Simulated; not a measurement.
Program: an electronic-structure code. Geometries: PBE0-D4/def2-TZVP. ΔE: electronic, gas phase. CCSD(T)/CBS is the MP2 limit (def2-TZVPP, def2-QZVPP) plus CCSD(T) − MP2 in def2-TZVPP, frozen cores. This one scheme is used for every species, atoms too. Functionals use def2-TZVPP. HSE06 is defined as in plane-wave codes. No spin–orbit coupling; open shells (•) take unrestricted orbitals. Spin–orbit coupling would lower the free atoms: a little for C, O, S.

Consider the atomization: `C#CS(C)=O` → 3 C• + 4 H• + O• + S•.

Q: What is ΔE at CCSD(T)/CBS? (An estimate is asked.)

A: Computed: +36.27 eV.

Q: What do these levels give: HSE06-D4, B2PLYP, PBE, BHLYP, HF/def2-TZVPP, MP2/def2-TZVPP? (Best estimate.)

A: the program gave: HSE06-D4 36.63, B2PLYP 35.93, PBE 37.65, BHLYP 34.26, HF/def2-TZVPP 24.37, MP2/def2-TZVPP 36.28 eV.

Largest T1 diagnostic among the species: 0.016.

From BLYP to BHLYP (50 % exact exchange), in def2-TZVPP and without D4, ΔE moves by −1.90 eV: exact exchange takes away binding that semilocal exchange gives to molecules. At CCSD(T), def2-SVP lies −3.10 eV from the extrapolated value and def2-TZVPP −1.22 eV: correlation converges slowly with the basis, and small sets miss more of it in the bonded molecule than in its fragments. Leaving LDA and LC-ωPBE aside and taking each functional with its dispersion term where it has one, the values, not all of them listed here, spread over 3.35 eV, from BHLYP-D4 to PBE-D4. LDA lies +5.23 eV from PBE without D4, its usual overbinding.

For atomizations the MP2-based limit and the directly extrapolated one differ by several kJ/mol either way, and by 10 to 25 for some Ge, Se and Sn compounds, so smaller differences from it don't rank the levels.

Wall-clock times of runs on species here (9 atoms): BHLYP-D4/def2-TZVPP single point, 2.9 s; HSE06-D4/def2-TZVPP single point, 3.3 s; PBE0-D4/def2-TZVPP single point, 3.4 s; MP2/def2-QZVPP single point, 22 s; PBE0-D4/def2-TZVP relaxation, 36 s; PBE0-D4/def2-TZVP vibrational analysis, 2.1 min. They ran on 2 threads (processor not recorded). The program was a development build.
